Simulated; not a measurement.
`FCC1CC1` + H₂ → `C1CC1` + `CF` at 700 K and 1 bar (hydrogenolysis of a C–C bond).

Gas-phase electronic energies from the program, PBE0-D4/def2-TZVP geometries. CCSD(T)/CBS is the MP2 limit (def2-TZVPP, def2-QZVPP) plus CCSD(T) − MP2 in def2-TZVPP, frozen cores. This one scheme is used for every species. One conformer a species, not always the lowest.

```tsv
species	CCSD(T)/CBS energy (Eh)	H − E (kJ/mol)	S (J/(mol·K))
`FCC1CC1`	-256.17913	339.4	410.1
H₂	-1.17544	46.8	155.3
`C1CC1`	-117.73368	261.5	309.5
`CF`	-139.63461	133.6	263.9
```

H − E and S are ideal-gas, rigid-rotor, harmonic terms from PBE0-D4/def2-TZVP, for one conformer and one mirror image of each species. For small species the MP2-based limit differs from directly extrapolated CCSD(T) by up to some mEh (0.8 for H₂); such offsets cancel only in part. 1 Eh = 2625.50 kJ/mol, R = 8.31446 J/(mol·K).

Problem. By hand: ΔE, ΔH, ΔS and ΔG.

Solution. ΔE = (-117.73368) + (-139.63461) − (-256.17913) − (-1.17544) = -0.01372 Eh = -36.0 kJ/mol. Δ(H − E) = 261.5 + 133.6 − 339.4 − 46.8 = 8.9, so ΔH = -27.1 kJ/mol. ΔS = 309.5 + 263.9 − 410.1 − 155.3 = 8.0 J/(mol·K). ΔG = -27.1 − 700 × (8.0)/1000 = -32.7 kJ/mol.

Problem. By hand: the equilibrium constant, and the temperature at which ΔG would vanish if ΔH and ΔS stayed fixed.

Solution. log₁₀ K = −ΔG/(RT ln 10) = 2.4. ΔH and −TΔS have one sign here, so there is no such temperature.

The number of gas molecules stays the same, so ΔS is small and ΔH decides. A doubt of 5 kJ/mol in ΔE shifts log₁₀ K by 0.4 here. Other conformers and mirror images would add mixing entropy, several J/(mol·K) or more a flexible species. These are equilibria of isolated gas molecules and say nothing of rates. Largest T1 diagnostic: 0.009 (customary marks: 0.02 for closed shells, 0.045 for open ones).

ΔS is within the doubt of such terms, so its sign, and with it that verdict, could turn.

Wall-clock times of runs on species here (2 to 12 atoms): PBE0-D4/def2-TZVPP single point (4 runs), 0.05 to 2.6 s each on 2 to 4 threads; CCSD(T)/def2-QZVPP single point (2 runs), 0.15 to 16 s each on 2 threads; CCSD(T)/def2-TZVPP single point (4 runs), 0.1 s to 2.9 min each on 2 to 4 threads; PBE0-D4/def2-TZVP vibrational analysis (4 runs), 0.15 s to 2.2 min each on 2 to 4 threads. The processor was Arm Neoverse V1 (where recorded). Some hosts were shared, and the program was a development build.
